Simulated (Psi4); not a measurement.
# SiHF2 (SMILES F[SiH]F) at UTPSSh-D3(BJ)/cc-pV(T+d)Z (density fitting, ddCOSMO methanol)

What is the energy change on altering one bond length of SiHF2 at UTPSSh-D3(BJ)/cc-pV(T+d)Z (density fitting, ddCOSMO methanol)? 

Program for the calculation: Psi4 1.11.

2 further runs of the same task are left out: 1 that didn't finish, 1 set aside as unsound or not needed.

## Step 1: The system as given

The species is SiHF2 (4 atoms), meant as a doublet with charge 0. As SMILES, `F[SiH]F`. The shape is that of a GFN2-xTB optimisation.

Bond lengths: F1–Si2 1.606 Å, Si2–F3 1.606 Å, Si2–H4 1.439 Å. Angles: F1–Si2–F3 100.4°, F1–Si2–H4 108.7°, F3–Si2–H4 108.6°.

## Step 2: The charge distribution at UTPSSh-D3(BJ)/cc-pV(T+d)Z (density fitting, ddCOSMO methanol)

f2hsi.in

```
memory 1600 mb

molecule system {
  0 2
  F      1.226950     0.652980    -0.410280
  Si    -0.028060    -0.342890    -0.301090
  F     -1.234200     0.716240    -0.252780
  H      0.035310    -1.026330     0.964150
  symmetry c1
}

set basis cc-pV(T+d)Z
set reference uks
set scf_type df
set ddx true
set ddx_model cosmo
set ddx_solvent methanol
set ddx_radii_set uff

E, wfn = energy('tpssh-d3(bj)', return_wfn=True)
oeprop(wfn, 'ESP_AT_NUCLEI', 'NO_OCCUPATIONS')
print_variables()
```

On the command line:

```console
$ psi4 -n 1 f2hsi.in f2hsi.out
```

f2hsi.out:

```text
[...]
  Running in c1 symmetry.
[...]
  Nuclear repulsion =  109.410123050686877
[...]
  Multiplicity = 2
[...]
  Nalpha       = 17
  Nbeta        = 16
[...]
    Number of basis functions: 113
[...]
   @DF-UKS iter   1:  -489.86129110518328   -3.71260e-01   5.03628e-03 DIIS/ADIIS
[...]
   @DF-UKS iter   8:  -489.95333107923005   -2.15395e-08   3.42979e-07 DIIS
[...]
   @S^2 Observed:                7.522251263E-01
[...]
    Orbital Energies [Eh]
    ---------------------
    Alpha Occupied:
       1A    -66.069651     2A    -24.602778     3A    -24.602766
       4A     -5.280373     5A     -3.629729     6A     -3.629326
       7A     -3.625941     8A     -1.184150     9A     -1.163770
      10A     -0.554269    11A     -0.474579    12A     -0.459477
      13A     -0.445217    14A     -0.413006    15A     -0.395044
      16A     -0.391988    17A     -0.230241
    Alpha Virtual:
      18A     -0.006033    19A      0.023723    20A      0.097753
      21A      0.165814    22A      0.211047    23A      0.224925
      24A      0.233246    25A      0.249730    26A      0.290560
[...]
  @DF-UKS Final Energy:  -489.95333107923005
   => Energetics <=
    Nuclear Repulsion Energy =            109.4101230506868774
    One-Electron Energy =                -898.5879461145490268
    Two-Electron Energy =                 337.4643322660011791
    DFT Exchange-Correlation Energy =     -38.2345221286145716
    Empirical Dispersion Energy =          -0.0018249856497223
    VV10 Nonlocal Energy =                  0.0000000000000000
    DD Solvation Energy =                 -0.0034931671047632
    Total Energy =                       -489.9533310792300540
[...]
 Multipole Moments:
 ------------------------------------------------------------------------------------
     Multipole            Electronic (a.u.)      Nuclear  (a.u.)        Total (a.u.)
 ------------------------------------------------------------------------------------
 L = 1.  Multiply by 2.5417464519 to convert [e a0] to [Debye]
 Dipole X            :         -0.0417825            0.0270455           -0.0147370
 Dipole Y            :          1.2656765           -2.0482561           -0.7825796
 Dipole Z            :         -1.1594103            1.2451963            0.0857860
 Magnitude           :                                                    0.7874054
[...]
```

Wall time 30 s (1 thread of Intel Xeon Platinum 8259CL at 2.50GHz (Skylake/Cascade Lake), shared host); peak memory 0.94 GiB.

## Step 3: The distorted shape at the same level

calc.dat

```
memory 1600 mb

molecule {
  0 2
  F      2.071246    -0.088409    -0.444097
  Si     0.816236    -1.084279    -0.334907
  F     -1.234200     0.716240    -0.252780
  H      0.879606    -1.767719     0.930333
  symmetry c1
}

set basis cc-pV(T+d)Z
set reference uks
set scf_type df
set ddx true
set ddx_model cosmo
set ddx_solvent methanol
set ddx_radii_set uff

e_tot, wfn = energy("tpssh-d3(bj)", return_wfn=True)
oeprop(wfn, "ESP_AT_NUCLEI", "NO_OCCUPATIONS", title="TPSSH-D3(BJ)")
print_variables()
```

On the command line:

```console
$ psi4 calc.dat calc.out -n 1
```

calc.out:

```text
[...]
  Running in c1 symmetry.
[...]
  Nuclear repulsion =   86.967568968107088
[...]
  Multiplicity = 2
[...]
  Nalpha       = 17
  Nbeta        = 16
[...]
    Number of basis functions: 113
[...]
   @DF-UKS iter   1:  -489.62901901106045   -5.11045e-01   6.60360e-03 DIIS/ADIIS
[...]
   @DF-UKS iter  11:  -489.82006262078113   -3.19104e-07   9.59156e-07 DIIS
[...]
   @S^2 Observed:                7.652761051E-01
[...]
    Orbital Energies [Eh]
    ---------------------
    Alpha Occupied:
       1A    -66.136533     2A    -24.649833     3A    -24.490619
       4A     -5.343162     5A     -3.694451     6A     -3.690701
       7A     -3.687715     8A     -1.214877     9A     -1.012426
      10A     -0.577375    11A     -0.483531    12A     -0.463620
      13A     -0.453794    14A     -0.328159    15A     -0.287421
      16A     -0.283618    17A     -0.281778
    Alpha Virtual:
      18A     -0.122481    19A     -0.033611    20A      0.042441
      21A      0.148689    22A      0.164176    23A      0.198762
      24A      0.205114    25A      0.231950    26A      0.236130
[...]
  @DF-UKS Final Energy:  -489.82006262078113
   => Energetics <=
    Nuclear Repulsion Energy =             86.9675689681070878
    One-Electron Energy =                -853.7864754378357475
    Two-Electron Energy =                 315.1190298882040111
    DFT Exchange-Correlation Energy =     -38.0898737514832533
    Empirical Dispersion Energy =          -0.0018522769491585
    VV10 Nonlocal Energy =                  0.0000000000000000
    DD Solvation Energy =                 -0.0284600108241392
    Total Energy =                       -489.8200626207811297
[...]
 Multipole Moments:
 ------------------------------------------------------------------------------------
     Multipole            Electronic (a.u.)      Nuclear  (a.u.)        Total (a.u.)
 ------------------------------------------------------------------------------------
 L = 1.  Multiply by 2.5417464519 to convert [e a0] to [Debye]
 Dipole X            :          1.3024027            0.6014194            1.9038221
 Dipole Y            :          0.1336198           -2.5526225           -2.4190027
 Dipole Z            :         -1.1148000            1.2221906            0.1073906
 Magnitude           :                                                    3.0802022
[...]
```

Run time: 35 s. Hardware: 1 thread of Intel Xeon Platinum 8259CL at 2.50GHz (Skylake/Cascade Lake), shared host; peak memory 0.87 GiB.

## Step 4: Summary of results

Level: UTPSSh-D3(BJ)/cc-pV(T+d)Z (density fitting, ddCOSMO methanol).

```
                                                          quantity          value
                                         first shape: total energy  -489.95333 Eh
                                        first shape: dipole moment         2.00 D
                   first shape: HOMO energy (highest over α and β)       -6.27 eV
                    first shape: LUMO energy (lowest over α and β)       -3.25 eV
                                    first shape: dispersion energy   -4.79 kJ/mol
                           first shape: solvent term in the energy    -9.2 kJ/mol
                                                 first shape: ⟨S²⟩          0.752
                                     distorted shape: total energy  -489.82006 Eh
                                    distorted shape: dipole moment         7.83 D
               distorted shape: HOMO energy (highest over α and β)       -7.53 eV
                distorted shape: LUMO energy (lowest over α and β)       -5.04 eV
                                distorted shape: dispersion energy   -4.86 kJ/mol
                       distorted shape: solvent term in the energy   -74.7 kJ/mol
                                             distorted shape: ⟨S²⟩          0.765
energy change with the Si2–F3 bond stretched from 1.606 to 2.730 Å       3.626 eV
```

In words: With the Si2–F3 bond stretched from 1.606 to 2.730 Å the energy rises by 3.63 eV (350 kJ/mol). The first shape isn't relaxed at this level, so the change isn't measured from a minimum.
